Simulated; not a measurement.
C2H4FNO (`O=CNCF`), relaxed with RKS PBE0-D4/def2-TZVP from a PBE-D4/def2-SVP geometry. The force threshold is 0.005 eV/Å; the program also tests the step.

Total charge 0; spin multiplicity 1.

Start:

```xyz
9

O    -0.702    1.162    1.482
C    -1.017    0.886    0.332
N    -0.324    0.012   -0.454
C     0.884   -0.636    0.023
F     1.366   -1.426   -0.991
H    -1.912    1.320   -0.198
H    -0.608   -0.180   -1.417
H     0.664   -1.263    0.918
H     1.649    0.124    0.305
```

```
         step  energy (eV)  largest force (eV/Å)  largest move (Å)
            1   -8387.5774                 0.932             0.000
            2   -8387.6276                 0.205             0.022
            3   -8387.6313                 0.066             0.009
 4 (rejected)   -8387.6310                 0.107             0.007
            5   -8387.6315                 0.008             0.004
            6   -8387.6315                 0.007             0.001
            7   -8387.6315                 0.010             0.003
            8   -8387.6316                 0.011             0.003
            9   -8387.6316                 0.007             0.005
           10   -8387.6316                 0.010             0.004
           11   -8387.6347                 0.285             0.196
12 (rejected)   -8387.6267                 0.699             0.067
           13   -8387.6447                 0.356             0.033
           14   -8387.6613                 0.318             0.100
           15   -8387.6810                 0.592             0.146
           16   -8387.7342                 0.564             0.187
           17   -8387.7613                 0.416             0.143
           18   -8387.7812                 0.704             0.192
           19   -8387.7955                 0.313             0.023
           20   -8387.8024                 0.117             0.045
           21   -8387.8039                 0.060             0.026
           22   -8387.8044                 0.051             0.037
23 (rejected)   -8387.7825                 0.990             0.026
           24   -8387.8045                 0.043             0.006
           25   -8387.8046                 0.009             0.006
           26   -8387.8046                 0.001             0.001
```

End:

```xyz
9

O    -1.234    0.392    1.520
C    -1.148    0.651    0.348
N    -0.104    0.299   -0.458
C     0.951   -0.531   -0.014
F     0.716   -1.856   -0.337
H    -1.914    1.234   -0.196
H    -0.175    0.512   -1.439
H     1.019   -0.454    1.071
H     1.888   -0.247   -0.496
```

Run time 54 s (4 threads of a server CPU on a shared host); peak host memory 0.37 GiB.
